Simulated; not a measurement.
# Molecular dynamics, step by step

CH3Cl3, singlet, PBE-D4/def2-SVP. Settings (timestep in fs, temperature in K, friction in 1/fs; T counts 21 degrees of freedom, while the starting velocities carry no drift of the centre of mass, so T starts below the set value):

```yaml
hamiltonian: {xc: pbe, dispersion: d4}
md: {n_steps: 40, timestep: 0.5, temperature: 500, ensemble: nvt_langevin, seed: 102, friction: 0.002, initial_velocities: maxwell_boltzmann}
```

Start:

H1  (0.085, -0.325, -2.357)
H2  (0.104, -0.461, -3.091)
Cl3  (-0.998, 1.432, 0.422)
C4  (-0.041, 0.173, 1.193)
Cl5  (-0.717, -1.420, 0.878)
Cl6  (1.642, 0.259, 0.691)
H7  (-0.076, 0.341, 2.264)
(Å)

```json
{"step": "0", "time (fs)": "0.00", "potential energy less the start (meV)": "0.0", "kinetic energy (meV)": "387.8", "T (K)": "429"}
{"step": "2", "time (fs)": "1.00", "potential energy less the start (meV)": "129.5", "kinetic energy (meV)": "263.4", "T (K)": "291"}
{"step": "4", "time (fs)": "2.00", "potential energy less the start (meV)": "178.8", "kinetic energy (meV)": "218.9", "T (K)": "242"}
{"step": "6", "time (fs)": "3.00", "potential energy less the start (meV)": "98.9", "kinetic energy (meV)": "294.7", "T (K)": "326"}
{"step": "8", "time (fs)": "4.00", "potential energy less the start (meV)": "75.4", "kinetic energy (meV)": "327.1", "T (K)": "362"}
{"step": "10", "time (fs)": "5.00", "potential energy less the start (meV)": "137.9", "kinetic energy (meV)": "274.6", "T (K)": "304"}
{"step": "12", "time (fs)": "6.00", "potential energy less the start (meV)": "201.6", "kinetic energy (meV)": "216.5", "T (K)": "239"}
{"step": "14", "time (fs)": "7.00", "potential energy less the start (meV)": "214.9", "kinetic energy (meV)": "212.0", "T (K)": "234"}
{"step": "16", "time (fs)": "8.00", "potential energy less the start (meV)": "225.0", "kinetic energy (meV)": "207.4", "T (K)": "229"}
{"step": "18", "time (fs)": "9.00", "potential energy less the start (meV)": "243.1", "kinetic energy (meV)": "196.5", "T (K)": "217"}
{"step": "20", "time (fs)": "10.00", "potential energy less the start (meV)": "165.3", "kinetic energy (meV)": "282.9", "T (K)": "313"}
{"step": "22", "time (fs)": "11.00", "potential energy less the start (meV)": "94.7", "kinetic energy (meV)": "334.8", "T (K)": "370"}
{"step": "24", "time (fs)": "12.00", "potential energy less the start (meV)": "165.1", "kinetic energy (meV)": "259.2", "T (K)": "286"}
{"step": "26", "time (fs)": "13.00", "potential energy less the start (meV)": "254.3", "kinetic energy (meV)": "166.5", "T (K)": "184"}
{"step": "28", "time (fs)": "14.00", "potential energy less the start (meV)": "191.9", "kinetic energy (meV)": "238.3", "T (K)": "263"}
{"step": "30", "time (fs)": "15.00", "potential energy less the start (meV)": "56.0", "kinetic energy (meV)": "389.4", "T (K)": "430"}
{"step": "32", "time (fs)": "16.00", "potential energy less the start (meV)": "44.4", "kinetic energy (meV)": "385.5", "T (K)": "426"}
{"step": "34", "time (fs)": "17.00", "potential energy less the start (meV)": "144.0", "kinetic energy (meV)": "306.2", "T (K)": "338"}
{"step": "36", "time (fs)": "18.00", "potential energy less the start (meV)": "157.3", "kinetic energy (meV)": "289.4", "T (K)": "320"}
{"step": "38", "time (fs)": "19.00", "potential energy less the start (meV)": "107.7", "kinetic energy (meV)": "352.9", "T (K)": "390"}
{"step": "40", "time (fs)": "20.00", "potential energy less the start (meV)": "90.0", "kinetic energy (meV)": "374.6", "T (K)": "414"}
```

Step 4, positions (Å) and forces (eV/Å):

```json
{"atom": "H1", "x": "0.062", "y": "-0.269", "z": "-2.384", "Fx": "-0.173", "Fy": "0.491", "Fz": "1.970"}
{"atom": "H2", "x": "0.125", "y": "-0.446", "z": "-3.077", "Fx": "0.171", "Fy": "-0.485", "Fz": "-1.928"}
{"atom": "Cl3", "x": "-0.999", "y": "1.425", "z": "0.423", "Fx": "-0.436", "Fy": "0.610", "Fz": "-0.357"}
{"atom": "C4", "x": "-0.030", "y": "0.176", "z": "1.186", "Fx": "-0.239", "Fy": "-0.586", "Fz": "-2.667"}
{"atom": "Cl5", "x": "-0.713", "y": "-1.422", "z": "0.875", "Fx": "-0.222", "Fy": "-0.579", "Fz": "-0.071"}
{"atom": "Cl6", "x": "1.636", "y": "0.264", "z": "0.698", "Fx": "1.046", "Fy": "0.057", "Fz": "-0.307"}
{"atom": "H7", "x": "-0.070", "y": "0.337", "z": "2.195", "Fx": "-0.147", "Fy": "0.492", "Fz": "3.359"}
```

Step 10, positions (Å) and forces (eV/Å):

| atom | x | y | z | Fx | Fy | Fz |
| --- | --- | --- | --- | --- | --- | --- |
| H1 | 0.025 | -0.173 | -2.339 | 0.298 | -0.583 | -1.688 |
| H2 | 0.161 | -0.437 | -3.126 | -0.302 | 0.589 | 1.731 |
| Cl3 | -1.001 | 1.416 | 0.425 | -0.508 | 0.733 | -0.553 |
| C4 | -0.014 | 0.175 | 1.162 | -1.009 | -0.023 | 1.948 |
| Cl5 | -0.707 | -1.427 | 0.870 | -0.169 | -0.574 | -0.133 |
| Cl6 | 1.628 | 0.271 | 0.709 | 1.650 | 0.073 | -0.578 |
| H7 | -0.076 | 0.357 | 2.277 | 0.039 | -0.217 | -0.728 |

Step 26, positions (Å) and forces (eV/Å):

| atom | x | y | z | Fx | Fy | Fz |
| --- | --- | --- | --- | --- | --- | --- |
| H1 | -0.058 | 0.023 | -2.361 | 0.574 | -0.733 | -1.437 |
| H2 | 0.214 | -0.324 | -3.071 | -0.579 | 0.739 | 1.478 |
| Cl3 | -1.014 | 1.396 | 0.427 | -0.480 | 0.684 | -0.486 |
| C4 | -0.011 | 0.157 | 1.166 | -0.977 | -0.614 | -2.166 |
| Cl5 | -0.693 | -1.449 | 0.851 | -0.101 | -0.564 | -0.140 |
| Cl6 | 1.627 | 0.294 | 0.736 | 1.845 | 0.066 | -0.622 |
| H7 | -0.080 | 0.308 | 2.175 | -0.283 | 0.422 | 3.373 |

Last step (40):

H1  (-0.108, 0.190, -2.359)
H2  (0.224, -0.206, -2.994)
Cl3  (-1.034, 1.390, 0.421)
C4  (-0.050, 0.130, 1.194)
Cl5  (-0.682, -1.479, 0.832)
Cl6  (1.651, 0.314, 0.749)
H7  (-0.117, 0.273, 2.362)
(Å)

Hardware: 4 CPU threads of an Arm Neoverse V1, shared host. Wall time about 29 s.
